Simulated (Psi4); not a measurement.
# ClF (chlorine monofluoride) at CCSD/cc-pVTZ

Aim: the energy change on altering one bond length of ClF (chlorine monofluoride) at CCSD/cc-pVTZ, from 2 runs. 

Program for the calculation: Psi4 1.11.

1 further run of the same task is left out (it didn't finish).

## Step 1: The structure to begin with

ClF has 2 atoms, charge 0, and is taken as a singlet. As SMILES, `FCl`. The shape is that of a PBE0-D4/def2-TZVP optimisation.

Bond lengths: F1–Cl2 1.620 Å.

## Step 2: The energy at CCSD/cc-pVTZ

File clf.inp:

```
memory 2200 mb

molecule molecule1 {
  F      0.000000     0.000000     0.031290
  Cl     0.000000     0.000000     1.650960
  units angstrom
  symmetry c1
  no_reorient
  no_com
}

set globals {
  basis           cc-pVTZ
  reference       rhf
  puream          true
  e_convergence   1e-09
  d_convergence   1e-08
  scf_type        pk
  num_frozen_docc 6
}

energy("ccsd")
```

On the command line:

```bash
$ psi4 -n 1 clf.inp clf.out
```

clf.out:

```text
Psi4 1.11 release

   => Loading Basis Set <=

    Name: CC-PVTZ
    Role: ORBITAL
    Keyword: BASIS

         ---------------------------------------------------------
                                   SCF
                              RHF Reference
                        1 Threads,   2098 MiB Core
         ---------------------------------------------------------

  ==> Geometry <==

    Molecular point group: c1
    Full point group: C_inf_v

    Geometry (in Angstrom), charge = 0, multiplicity = 1:

       Center              X                  Y                   Z               Mass
    ------------   -----------------  -----------------  -----------------  -----------------
         F            0.000000000000     0.000000000000     0.031290000000    18.998403162730
         CL           0.000000000000     0.000000000000     1.650960000000    34.968852682000

  Running in c1 symmetry.

  Rotational constants: A = ************  B =      0.17683  C =      0.17683 [cm^-1]
  Rotational constants: A = ************  B =   5301.24613  C =   5301.24613 [MHz]
  Nuclear repulsion =   49.988030421326570

  Charge       = 0
  Multiplicity = 1
  Electrons    = 26
  Nalpha       = 13
  Nbeta        = 13

  ==> Algorithm <==

  SCF Algorithm Type is PK.
  DIIS enabled.
  MOM disabled.
  Fractional occupation disabled.
  Guess Type is SAD.
  Energy threshold   = 1.00e-09
  Density threshold  = 1.00e-08
  Integral threshold = 1.00e-12

  ==> Primary Basis <==

  Basis Set: CC-PVTZ
    Blend: CC-PVTZ
    Number of shells: 22
    Number of basis functions: 64
    Number of Cartesian functions: 74
    Spherical Harmonics?: true
    Max angular momentum: 3

  ==> Integral Setup <==

  Using in-core PK algorithm.
   Calculation information:
      Number of atoms:                   2
      Number of AO shells:              22
      Number of primitives:             86
      Number of atomic orbitals:        74
      Number of basis functions:        64

      Integral cutoff                 1.00e-12
      Number of threads:                 1

  Performing in-core PK
  Using 4328480 doubles for integral storage.
  We computed 32131 shell quartets total.
  Whereas there are 32131 unique shell quartets.

  ==> DiskJK: Disk-Based J/K Matrices <==

    J tasked:                  Yes
    K tasked:                  Yes
    wK tasked:                  No
    Memory [MiB]:             1573
    Schwarz Cutoff:          1E-12

  Minimum eigenvalue in the overlap matrix is 1.1405023517E-02.
  Reciprocal condition number of the overlap matrix is 3.4076019350E-03.
    Using symmetric orthogonalization.

  ==> Pre-Iterations <==

  SCF Guess: Superposition of Atomic Densities via on-the-fly atomic UHF (no occupation information).

   -------------------------
    Irrep   Nso     Nmo
   -------------------------
     A         64      64
   -------------------------
    Total      64      64
   -------------------------

  ==> Iterations <==

                        Total Energy        Delta E     RMS |[F,P]|

   @RHF iter SAD:  -558.56169969034102   -5.58562e+02   0.00000e+00
   @RHF iter   1:  -558.87808329107190   -3.16384e-01   3.88712e-03 ADIIS/DIIS
   @RHF iter   2:  -558.89825018684735   -2.01669e-02   1.57386e-03 ADIIS/DIIS
   @RHF iter   3:  -558.90097248838049   -2.72230e-03   4.60246e-04 ADIIS/DIIS
   @RHF iter   4:  -558.90127745622158   -3.04968e-04   1.30100e-04 ADIIS/DIIS
   @RHF iter   5:  -558.90131444514452   -3.69889e-05   2.08807e-05 DIIS
   @RHF iter   6:  -558.90131572035023   -1.27521e-06   4.16367e-06 DIIS
   @RHF iter   7:  -558.90131579992237   -7.95721e-08   1.10188e-06 DIIS
   @RHF iter   8:  -558.90131580565810   -5.73573e-09   3.55054e-07 DIIS
   @RHF iter   9:  -558.90131580629009   -6.31985e-10   6.97769e-08 DIIS
   @RHF iter  10:  -558.90131580631487   -2.47837e-11   8.57280e-09 DIIS
  Energy and wave function converged.

  ==> Post-Iterations <==

    Orbital Energies [Eh]
    ---------------------

    Doubly Occupied:

       1A   -104.935161     2A    -26.353816     3A    -10.652917
       4A     -8.120371     5A     -8.116240     6A     -8.116240
       7A     -1.641028     8A     -1.103832     9A     -0.725103
      10A     -0.725103    11A     -0.699857    12A     -0.490309
      13A     -0.490309

    Virtual:

      14A      0.069470    15A      0.467041    16A      0.467041
      17A      0.477141    18A      0.570754    19A      0.617228
      20A      0.617228    21A      0.648694    22A      0.648694
      23A      0.775495    24A      1.019186    25A      1.019186
      26A      1.053427    27A      1.721239    28A      2.028655
      29A      2.028655    30A      2.092574    31A      2.092574
      32A      2.163545    33A      2.202529    34A      2.202529
      35A      2.210435    36A      2.210435    37A      2.365671
      38A      2.365671    39A      2.480418    40A      2.480418
      41A      2.489888    42A      2.504179    43A      2.504179
      44A      2.786486    45A      3.048638    46A      3.048638
      47A      3.402971    48A      4.605885    49A      5.086955
      50A      5.086955    51A      5.842146    52A      7.345514
      53A      7.345514    54A      7.362473    55A      7.362473
      56A      7.432132    57A      7.432132    58A      7.517966
      59A      8.832103    60A      8.832103    61A      9.058478
      62A      9.058478    63A      9.370231    64A     11.062757

    Final Occupation by Irrep:
              A
    DOCC [    13 ]
    NA   [    13 ]
    NB   [    13 ]

  @RHF Final Energy:  -558.90131580631487

   => Energetics <=

    Nuclear Repulsion Energy =             49.9880304213265703
    One-Electron Energy =                -873.4381232116774072
    Two-Electron Energy =                 264.5487769840359533
    Total Energy =                       -558.9013158063148694

Computation Completed

Properties will be evaluated at   0.000000,   0.000000,   0.000000 [a0]

Properties computed using the SCF density matrix

 Multipole Moments:

 ------------------------------------------------------------------------------------
     Multipole            Electronic (a.u.)      Nuclear  (a.u.)        Total (a.u.)
 ------------------------------------------------------------------------------------

 L = 1.  Multiply by 2.5417464519 to convert [e a0] to [Debye]
 Dipole X            :          0.0000000            0.0000000            0.0000000
 Dipole Y            :          0.0000000            0.0000000            0.0000000
 Dipole Z            :        -53.1045043           53.5698239            0.4653196
 Magnitude           :                                                    0.4653196

 ------------------------------------------------------------------------------------

	total time  =          5 seconds =       0.08 minutes
 MINTS: Wrapper to libmints.

   Calculation information:
      Number of threads:                 1
      Number of atoms:                   2
      Number of AO shells:              22
      Number of SO shells:              22
      Number of primitives:             86
      Number of atomic orbitals:        74
      Number of basis functions:        64

      Number of irreps:                  1
      Integral cutoff                 1.00e-12
      Number of functions per irrep: [  64 ]

 OEINTS: Overlap, kinetic, potential, dipole, and quadrupole integrals
         stored in file 35.

      Computing two-electron integrals...done
      Computed 436434 non-zero two-electron integrals.
        Stored in file 33.

	Wfn Parameters:
	--------------------
	Wavefunction         = CCSD
	Number of irreps     = 1
	Number of MOs        = 64
	Number of active MOs = 58
	AO-Basis             = NONE
	Semicanonical        = false
	Reference            = RHF
	Print Level          = 1

	IRREP	# MOs	# FZDC	# DOCC	# SOCC	# VIRT	# FZVR
	-----	-----	------	------	------	------	------
	 A	   64	    6	    7	    0	    51	    0
	Transforming integrals...
	IWL integrals will be deleted.
	(OO|OO)...
	Presorting SO-basis two-electron integrals.
	Sorting File: SO Ints (nn|nn) nbuckets = 1
	Constructing frozen core operators
	Starting first half-transformation.
	Sorting half-transformed integrals.
	First half integral transformation complete.
	Starting second half-transformation.
	Two-electron integral transformation complete.
	(OO|OV)...
	Starting second half-transformation.
	Two-electron integral transformation complete.
	(OO|VV)...
	Starting second half-transformation.
	Two-electron integral transformation complete.
	(OV|OO)...
	Starting first half-transformation.
	Sorting half-transformed integrals.
	First half integral transformation complete.
	Starting second half-transformation.
	Two-electron integral transformation complete.
	(OV|OV)...
	Starting second half-transformation.
	Two-electron integral transformation complete.
	(OV|VV)...
	Starting second half-transformation.
	Two-electron integral transformation complete.
	(VV|OO)...
	Starting first half-transformation.
	Sorting half-transformed integrals.
	First half integral transformation complete.
	Starting second half-transformation.
	Two-electron integral transformation complete.
	(VV|OV)...
	Starting second half-transformation.
	Two-electron integral transformation complete.
	(VV|VV)...
	Starting second half-transformation.
	Two-electron integral transformation complete.
	Frozen core energy     =   -554.20332698805180

	Size of irrep 0 of <ab|cd> integrals:      6.765 (MW) /     54.122 (MB)
	Total:                                     6.765 (MW) /     54.122 (MB)

	Size of irrep 0 of <ia|bc> integrals:      0.929 (MW) /      7.428 (MB)
	Total:                                     0.929 (MW) /      7.428 (MB)

	Size of irrep 0 of tijab amplitudes:       0.127 (MW) /      1.020 (MB)
	Total:                                     0.127 (MW) /      1.020 (MB)

	Nuclear Rep. energy          =     49.98803042132657
	SCF energy                   =   -558.90131580631487
	One-electron energy          =    -97.62095699603708
	Two-electron energy          =     42.93493775644733
	Reference energy             =   -558.90131580631498

	total time  =          5 seconds =       0.08 minutes
            **************************
            *                        *
            *        CCENERGY        *
            *                        *
            **************************

    Nuclear Rep. energy (wfn)     =   49.988030421326570
    SCF energy          (wfn)     = -558.901315806314869
    Reference energy    (file100) = -558.901315806314983

    Input parameters:
    -----------------
    Wave function   =     CCSD
    Reference wfn   =     RHF
    Brueckner       =     No
    Memory (Mbytes) =     2200.0
    Maxiter         =     50
    R_Convergence   =     1.0e-07
    E_Convergence   =     1.0e-09
    Restart         =     Yes
    DIIS            =     Yes
    AO Basis        =     NONE
    ABCD            =     NEW
    Cache Level     =     2
    Cache Type      =     LOW
    Print Level     =     1
    Num. of threads =     1
    # Amps to Print =     10
    Print MP2 Amps? =     No
    Analyze T2 Amps =     No
    Print Pair Ener =     No
    Local CC        =     No
    SCS-MP2         =     False
    SCSN-MP2        =     False
    SCS-CCSD        =     False

MP2 correlation energy -0.4444048534246621
                Solving CC Amplitude Equations
                ------------------------------
  Iter             Energy              RMS        T1Diag      D1Diag    New D1Diag    D2Diag
  ----     ---------------------    ---------   ----------  ----------  ----------   --------
     0        -0.444404853424662    0.000e+00    0.000000    0.000000    0.000000    0.148235
     1        -0.449011047616931    5.540e-02    0.009457    0.025837    0.025837    0.153231
     2        -0.459587667259895    2.100e-02    0.009000    0.024322    0.024322    0.166050
     3        -0.462110655976485    8.319e-03    0.010575    0.029385    0.029385    0.171755
     4        -0.461839664419546    2.007e-03    0.010714    0.029892    0.029892    0.172983
     5        -0.461907649595140    8.265e-04    0.010810    0.030381    0.030381    0.173557
     6        -0.461908141713860    2.438e-04    0.010823    0.030474    0.030474    0.173588
     7        -0.461902774442625    8.140e-05    0.010824    0.030501    0.030501    0.173581
     8        -0.461903571507327    2.226e-05    0.010825    0.030502    0.030502    0.173584
     9        -0.461903503399752    6.597e-06    0.010824    0.030500    0.030500    0.173583
    10        -0.461903338337029    2.289e-06    0.010824    0.030499    0.030499    0.173583
    11        -0.461903441441066    8.775e-07    0.010824    0.030498    0.030498    0.173583
    12        -0.461903423046825    2.383e-07    0.010824    0.030498    0.030498    0.173583
    13        -0.461903436288405    9.150e-08    0.010824    0.030498    0.030498    0.173583
    14        -0.461903436287184    2.330e-08    0.010824    0.030498    0.030498    0.173583
    15        -0.461903436069432    8.136e-09    0.010824    0.030498    0.030498    0.173583

    Iterations converged.

    Largest TIA Amplitudes:
              4   0        -0.0229332939
              4  12        -0.0144564321
              2   7         0.0139821525
              3   8        -0.0139821525
              1   4         0.0066845424
              1   0        -0.0062663928
              4   3         0.0062024348
              4   9        -0.0060050278
              4  30        -0.0052855742
              1   9         0.0050962648

    Largest TIjAb Amplitudes:
      4   4   0   0        -0.0878984074
      5   5   5   5        -0.0374985513
      5   5   6   6        -0.0374985513
      6   6   5   5        -0.0374985513
      6   6   6   6        -0.0374985513
      4   4   0   3         0.0371949008
      4   4   3   0         0.0371949008
      5   5   0   0        -0.0368947923
      6   6   0   0        -0.0368947923
      5   5   8   8        -0.0366275027

    SCF energy       (wfn)                    = -558.901315806314869
    Reference energy (file100)                = -558.901315806314983

    Opposite-spin MP2 correlation energy      =   -0.332760197725265
    Same-spin MP2 correlation energy          =   -0.111644655699397
    Singles MP2 correlation energy            =   -0.000000000000000
    MP2 correlation energy                    =   -0.444404853424662
      * MP2 total energy                      = -559.345720659739641

    Opposite-spin CCSD correlation energy     =   -0.360497432132234
    Same-spin CCSD correlation energy         =   -0.101406003937199
    Singles CCSD correlation energy           =    0.000000000000000
    CCSD correlation energy                   =   -0.461903436069432
      * CCSD total energy                     = -559.363219242384389

    Psi4 run time: 0:00:58.00
```

It took 61 s on 1 thread of Intel Xeon at 2.50GHz (Skylake/Cascade Lake), shared host; peak memory 0.42 GiB.

(Continued in part 2 of 2.)
